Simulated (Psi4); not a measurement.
**N2 (SMILES N#N): MP2/3ZaPa-NR (density fitting, density fitting for correlation, sweep point 2)**

Aim: the vertical electron affinity of N2 at MP2/3ZaPa-NR (density fitting, density fitting for correlation, sweep point 2), from 2 runs. 

The results are computed with Psi4 1.11.

3 further runs of the same task are left out: 3 that didn't finish.

### 1 Starting point

The species is N2 (2 atoms), meant as a singlet with charge 0. SMILES: `N#N`. Geometry: relaxed at PBE0-D4/def2-TZVP.

Bond lengths: N1–N2 1.090 Å.

### 2 A single-point energy at MP2/3ZaPa-NR (density fitting, density fitting for correlation, sweep point 2)

calc.inp

```
memory 1600 MB

molecule {
  N      0.87966751    -0.28402584     0.45315632
  N     -0.87966751     0.28402584    -0.45315632
  units bohr
  symmetry c1
}

set {
  puream          true
  scf_type        df
  num_frozen_docc 2
}

e, wfn = energy('mp2/3ZaPa-NR', return_wfn=True)
print_variables()
```

Run with:

```sh
$ psi4 -i calc.inp -o calc.out -n 1
```

calc.out:

```text
Psi4 1.11 release

   => Loading Basis Set <=

    Name: 3ZAPA-NR
    Role: ORBITAL
    Keyword: BASIS

         ---------------------------------------------------------
                                   SCF
                              RHF Reference
                        1 Threads,   1525 MiB Core
         ---------------------------------------------------------

  ==> Geometry <==

    Molecular point group: c1
    Full point group: D_inf_h

    Geometry (in Bohr), charge = 0, multiplicity = 1:

       Center              X                  Y                   Z               Mass
    ------------   -----------------  -----------------  -----------------  -----------------
         N            1.029483490054    -0.000000000000     0.000000000000    14.003074004430
         N           -1.029483490054     0.000000000000    -0.000000000000    14.003074004430

  Running in c1 symmetry.

  Rotational constants: A = ************  B =      2.02816  C =      2.02816 [cm^-1]
  Rotational constants: A = ************  B =  60802.68835  C =  60802.68835 [MHz]
  Nuclear repulsion =   23.798341825492368

  Charge       = 0
  Multiplicity = 1
  Electrons    = 14
  Nalpha       = 7
  Nbeta        = 7

  ==> Algorithm <==

  SCF Algorithm Type is DF.
  DIIS enabled.
  MOM disabled.
  Fractional occupation disabled.
  Guess Type is SAD.
  Energy threshold   = 1.00e-08
  Density threshold  = 1.00e-08
  Integral threshold = 1.00e-12

  ==> Primary Basis <==

  Basis Set: 3ZAPA-NR
    Blend: 3ZAPA-NR
    Number of shells: 26
    Number of basis functions: 78
    Number of Cartesian functions: 90
    Spherical Harmonics?: true
    Max angular momentum: 3

   => Loading Basis Set <=

    Name: (3ZAPA-NR AUX)
    Role: JKFIT
    Keyword: DF_BASIS_SCF

  ==> Integral Setup <==

  DFHelper Memory: AOs need 0.015 GiB; user supplied 1.118 GiB.
  SCF_SUBTYPE=INCORE selected. In-core MEM_DF algorithm will be used.
  Using in-core AOs.

  ==> MemDFJK: Density-Fitted J/K Matrices <==

    J tasked:                   Yes
    K tasked:                   Yes
    wK tasked:                   No
    Memory [MiB]:              1144
    Algorithm:                 Core
    Schwarz Cutoff:           1E-12
    Mask sparsity (%):       0.0000
    Fitting Condition:        1E-10

   => Auxiliary Basis Set <=

  Basis Set: (3ZAPA-NR AUX)
    Blend: AUG-CC-PVQZ-JKFIT
    Number of shells: 68
    Number of basis functions: 284
    Number of Cartesian functions: 396
    Spherical Harmonics?: true
    Max angular momentum: 5

  Minimum eigenvalue in the overlap matrix is 8.5828356669E-05.
  Reciprocal condition number of the overlap matrix is 1.4831489640E-05.
    Using symmetric orthogonalization.

  ==> Pre-Iterations <==

  SCF Guess: Superposition of Atomic Densities via on-the-fly atomic UHF (no occupation information).

   -------------------------
    Irrep   Nso     Nmo
   -------------------------
     A         78      78
   -------------------------
    Total      78      78
   -------------------------

  ==> Iterations <==

                           Total Energy        Delta E     RMS |[F,P]|

   @DF-RHF iter SAD:  -108.08793154202134   -1.08088e+02   0.00000e+00
   @DF-RHF iter   1:  -108.98404627025442   -8.96115e-01   1.55555e-03 ADIIS/DIIS
   @DF-RHF iter   2:  -108.99049962632144   -6.45336e-03   2.79972e-04 ADIIS/DIIS
   @DF-RHF iter   3:  -108.99075065239404   -2.51026e-04   5.89698e-05 DIIS
   @DF-RHF iter   4:  -108.99076636120236   -1.57088e-05   1.29318e-05 DIIS
   @DF-RHF iter   5:  -108.99076703967789   -6.78476e-07   2.82460e-06 DIIS
   @DF-RHF iter   6:  -108.99076709184347   -5.21656e-08   3.74803e-07 DIIS
   @DF-RHF iter   7:  -108.99076709277345   -9.29987e-10   2.47554e-08 DIIS
   @DF-RHF iter   8:  -108.99076709277693   -3.48166e-12   2.91640e-09 DIIS
  Energy and wave function converged.

  ==> Post-Iterations <==

    Orbital Energies [Eh]
    ---------------------

    Doubly Occupied:

       1A    -15.681407     2A    -15.677689     3A     -1.477849
       4A     -0.776810     5A     -0.635450     6A     -0.618155
       7A     -0.618155

    Virtual:

       8A      0.097037     9A      0.124358    10A      0.124358
      11A      0.131028    12A      0.142821    13A      0.142821
      14A      0.177085    15A      0.227207    16A      0.227207
      17A      0.339542    18A      0.414986    19A      0.414986
      20A      0.481113    21A      0.516086    22A      0.594610
      23A      0.594610    24A      0.600601    25A      0.600601
      26A      0.630761    27A      0.630761    28A      0.826470
      29A      0.826470    30A      0.900238    31A      0.910512
      32A      1.170271    33A      1.270582    34A      1.270582
      35A      1.273278    36A      1.434451    37A      1.434451
      38A      1.464265    39A      1.628775    40A      1.628775
      41A      1.848756    42A      1.848756    43A      2.141969
      44A      2.141969    45A      2.247388    46A      2.790527
      47A      3.855261    48A      3.855261    49A      3.965595
      50A      4.011184    51A      4.011184    52A      4.109436
      53A      4.109436    54A      4.307103    55A      4.307103
      56A      4.333053    57A      4.333053    58A      4.457715
      59A      4.600348    60A      4.600348    61A      4.786011
      62A      5.271875    63A      5.271875    64A      5.279624
      65A      5.279624    66A      5.299270    67A      5.392087
      68A      5.392087    69A      5.489956    70A      5.489956
      71A      5.768652    72A      5.768652    73A      6.450102
      74A      6.769495    75A      7.117967    76A      7.117967
      77A      7.501058    78A     17.602667

    Final Occupation by Irrep:
              A
    DOCC [     7 ]
    NA   [     7 ]
    NB   [     7 ]

  @DF-RHF Final Energy:  -108.99076709277693

   => Energetics <=

    Nuclear Repulsion Energy =             23.7983418254923684
    One-Electron Energy =                -194.6071881322588979
    Two-Electron Energy =                  61.8180792139895985
    Total Energy =                       -108.9907670927769345

Computation Completed

Properties will be evaluated at   0.000000,   0.000000,   0.000000 [a0]

Properties computed using the SCF density matrix

 Multipole Moments:

 ------------------------------------------------------------------------------------
     Multipole            Electronic (a.u.)      Nuclear  (a.u.)        Total (a.u.)
 ------------------------------------------------------------------------------------

 L = 1.  Multiply by 2.5417464519 to convert [e a0] to [Debye]
 Dipole X            :          0.0000000            0.0000000            0.0000000
 Dipole Y            :         -0.0000000            0.0000000           -0.0000000
 Dipole Z            :          0.0000000            0.0000000            0.0000000
 Magnitude           :                                                    0.0000000

 ------------------------------------------------------------------------------------

	total time  =          1 seconds =       0.02 minutes

  //>>>>>>>>>>>>>>>>>>>>>>>>>>>>>>>>>>>//
  //               DFMP2               //
  //<<<<<<<<<<<<<<<<<<<<<<<<<<<<<<<<<<<//

   => Loading Basis Set <=

    Name: (3ZAPA-NR AUX)
    Role: RIFIT
    Keyword: DF_BASIS_MP2

	 --------------------------------------------------------
	                          DF-MP2
	      2nd-Order Density-Fitted Moller-Plesset Theory
	              RMP2 Wavefunction,   1 Threads

	 --------------------------------------------------------

   => Auxiliary Basis Set <=

  Basis Set: (3ZAPA-NR AUX)
    Blend: AUG-CC-PVQZ-RI
    Number of shells: 72
    Number of basis functions: 336
    Number of Cartesian functions: 474
    Spherical Harmonics?: true
    Max angular momentum: 5

	 --------------------------------------------------------
	                 NBF =    78, NAUX =   336
	 --------------------------------------------------------
	   CLASS    FOCC     OCC    AOCC    AVIR     VIR    FVIR
	   PAIRS       2       7       5      71      71       0
	 --------------------------------------------------------

	-----------------------------------------------------------
	 ==================> DF-MP2 Energies <====================
	-----------------------------------------------------------
	 Reference Energy          =    -108.9907670927769345 [Eh]
	 Singles Energy            =      -0.0000000000000000 [Eh]
	 Same-Spin Energy          =      -0.0959872509826438 [Eh]
	 Opposite-Spin Energy      =      -0.2791355890316141 [Eh]
	 Correlation Energy        =      -0.3751228400142578 [Eh]
	 Total Energy              =    -109.3658899327911911 [Eh]
	-----------------------------------------------------------
	 ================> DF-SCS-MP2 Energies <==================
	-----------------------------------------------------------
	 SCS Same-Spin Scale       =       0.3333333333333333 [-]
	 SCS Opposite-Spin Scale   =       1.2000000000000000 [-]
	 SCS Same-Spin Energy      =      -0.0319957503275479 [Eh]
	 SCS Opposite-Spin Energy  =      -0.3349627068379369 [Eh]
	 SCS Correlation Energy    =      -0.3669584571654848 [Eh]
	 SCS Total Energy          =    -109.3577255499424155 [Eh]
	-----------------------------------------------------------

	total time  =          0 seconds =       0.00 minutes

  Variable Map:
  ----------------------------------------------------------------------------
  "CURRENT CORRELATION ENERGY"           =>      -0.375122840014
  "CURRENT ENERGY"                       =>    -109.365889932791
  "CURRENT REFERENCE ENERGY"             =>    -108.990767092777
  "CUSTOM SCS-MP2 CORRELATION ENERGY"    =>      -0.366958457165
  "CUSTOM SCS-MP2 TOTAL ENERGY"          =>    -109.357725549942
  "DD SOLVATION ENERGY"                  =>       0.000000000000
  "HF KINETIC ENERGY"                    =>     108.837453519346
  "HF POTENTIAL ENERGY"                  =>    -217.828220612123
  "HF TOTAL ENERGY"                      =>    -108.990767092777
  "HF VIRIAL RATIO"                      =>       2.001408647193
  "MP2 CORRELATION ENERGY"               =>      -0.375122840014
  "MP2 DOUBLES ENERGY"                   =>      -0.375122840014
  "MP2 OPPOSITE-SPIN CORRELATION ENERGY" =>      -0.279135589032
  "MP2 SAME-SPIN CORRELATION ENERGY"     =>      -0.095987250983
  "MP2 SINGLES ENERGY"                   =>      -0.000000000000
  "MP2 TOTAL ENERGY"                     =>    -109.365889932791
  "NUCLEAR REPULSION ENERGY"             =>      23.798341825492
  "ONE-ELECTRON ENERGY"                  =>    -194.607188132259
  "PCM POLARIZATION ENERGY"              =>       0.000000000000
  "PE ENERGY"                            =>       0.000000000000
  "SCF ITERATION ENERGY"                 =>    -108.990767092777
  "SCF ITERATIONS"                       =>       8.000000000000
  "SCF TOTAL ENERGY"                     =>    -108.990767092777
  "SCS-MP2 CORRELATION ENERGY"           =>      -0.366958457165
  "SCS-MP2 TOTAL ENERGY"                 =>    -109.357725549942
  "TWO-ELECTRON ENERGY"                  =>      61.818079213990

  Array Variable Map:
  ----------------------------------------------------------------------------
  "CURRENT DIPOLE"                       =>       0.000000000025 ... 0.000000000000 1 by 3
  "SCF DIPOLE"                           =>       0.000000000025 ... 0.000000000000 1 by 3
  "SCF TOTAL ENERGIES"                   =>    -108.087931542021 ... -108.990767092777 1 by 9

    Psi4 run time: 0:00:01.04
```

Run time: 2.3 s. Hardware: 1 thread of Intel Xeon Platinum 8375C at 2.90GHz (Ice Lake), shared host; peak memory 0.24 GiB.

(Continued in part 2 of 2.)
